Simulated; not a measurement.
Species: Ni, charge 1, doublet.

Quantity: second ionisation energy (Ni++ (triplet) against Ni+ (doublet)), in eV. UHF or UKS for unpaired electrons; spin-orbit terms are left out. The -DK rows use spin-free X2C, correlate 3s3p of the metal (1s2s2p frozen) and give its partners the cc-pVXZ-DK valence sets. CBS(X,Y): correlation extrapolated as X^-3, Hartree-Fock from the larger set. A bracket is a step between two methods taken in the basis named. Functionals run without relativity, which enters their misses. Double hybrids freeze cores in their MP2 part. Open-shell metal atoms are single determinants of the lowest configuration found, not pure terms.

Measured: 18.17 eV (NIST values in pymatgen's periodic table), between the lowest fine-structure levels.

```tsv
level	program	second ionisation energy (eV)	error against that value
r2SCAN/def2-TZVPD	unnamed code	18.17	0.00
B3LYP/def2-TZVPD	unnamed code	18.71	0.54
r2SCANh/def2-TZVPD	unnamed code	18.00	-0.17
B2GP-PLYP/def2-TZVPD	unnamed code	18.08	-0.09
CCSD/cc-pwCVTZ-DK	unnamed code	17.66	-0.51
CCSD/CBS(cc-pwCVTZ-DK,cc-pwCVQZ-DK)	unnamed code	17.94	-0.23
CCSD(T)/cc-pwCVQZ-DK	unnamed code	18.08	-0.09
CCSDT(Q)/cc-pwCVTZ-DK	unnamed code	17.86	-0.31
CCSD(T)/CBS(cc-pwCVTZ-DK,cc-pwCVQZ-DK) + [CCSDT(Q) - CCSD(T)]/cc-pwCVTZ-DK	unnamed code	18.21	0.04
```

The program is a quantum-chemistry and plane-wave code.
